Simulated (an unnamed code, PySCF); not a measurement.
Noncovalent pair: H2O (SMILES O) (first 3 atoms) with CH4O (SMILES CO); geometry from B3LYP-D3(BJ)/def2-TZVP.
(charge 0, multiplicity 1):
```xyz
9

O      0.14488    -0.00836    -0.15267
H     -0.32317    -0.70631    -0.62398
H     -0.14575     0.81884    -0.55223
C      0.64971    -0.25063     3.43851
O     -0.51654    -0.06248     2.66025
H      1.15171    -1.20006     3.21446
H      0.34596    -0.26628     4.48564
H      1.37517     0.56155     3.30555
H     -0.26326    -0.04801     1.72473
```

Monomers are frozen at their geometry in the pair; levels with a basis set take the counterpoise correction.

Frozen-core correlation. CBS(a, b) extrapolates the correlation energy as X⁻³ and adds the Hartree–Fock energy of set b.

The values were computed with the unnamed code with Gaussian orbitals; PySCF for the dispersion terms.

PBE/def2-TZVPPD gives -20.6 kJ/mol for the interaction energy.

Problem. Where do these levels fall relative to PBE: PBE-D3(BJ)/def2-TZVPPD, r2SCAN/def2-TZVPPD, B3LYP/def2-TZVPPD, wB97M-V/def2-TZVPPD, B2PLYP/def2-TZVPPD, MP2/CBS(aug-cc-pVTZ, aug-cc-pVQZ), MP2/CBS(aug-cc-pVTZ, aug-cc-pVQZ) + ΔCCSD(T)/aug-cc-pVDZ.

Solution. PBE-D3(BJ)/def2-TZVPPD -2.3; r2SCAN/def2-TZVPPD -1.0; B3LYP/def2-TZVPPD 2.2; wB97M-V/def2-TZVPPD -0.6; B2PLYP/def2-TZVPPD 1.2; MP2/CBS(aug-cc-pVTZ, aug-cc-pVQZ) -0.7; MP2/CBS(aug-cc-pVTZ, aug-cc-pVQZ) + ΔCCSD(T)/aug-cc-pVDZ -0.6 kJ/mol. 2 of 7 lie above PBE; the widest gap is to PBE-D3(BJ)/def2-TZVPPD.
